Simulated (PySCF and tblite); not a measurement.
Results of a calculation; reference values are marked as such.
System: C5H8O, numbered as in [CH2:1]=[C:2]1[CH2:3][CH2:4][O:5][CH2:6]1.

For the inversion of the 5-membered ring (2–3–4–5–6): electronic barrier 2.27 kcal/mol, zero-point change -0.32 kcal/mol, thermal and entropy terms at 200 K a further 0.05 kcal/mol (symmetry numbers apart). The minimum is C1, the saddle C1. Level: PBE0/pcSseg-1 + D3(BJ), IEF-PCM tetrahydrofuran on GFN2-xTB stationary points, with GFN2-xTB thermal terms. Rate constants are transition-state-theory values, counting equivalent paths, without tunnelling. Programs: tblite and PySCF.

**Question.** How many equivalent paths lead out of the minimum?

**Answer.** 2: the symmetry number of the minimum is 1, that of the saddle displaced along its mode 1, and since the end is the start again or its mirror image, the same path run backwards is a second way out.

**Question.** Work out the rate at 200 K.

**Answer.** ΔG‡ = 2.00 kcal/mol; k_B T/h = 4.2×10¹² s⁻¹; exp(−ΔG‡/RT) = 0.0065; times 2 gives k = 5.5×10¹⁰ s⁻¹. Wigner's tunnelling factor for the 150i cm⁻¹ mode would be 1.05.

Cost: the calculation behind this (14 atoms in its input) took 30 s on one thread of Arm Neoverse V1, with a peak memory of 0.81 GiB. The host was shared, so the time is rough.
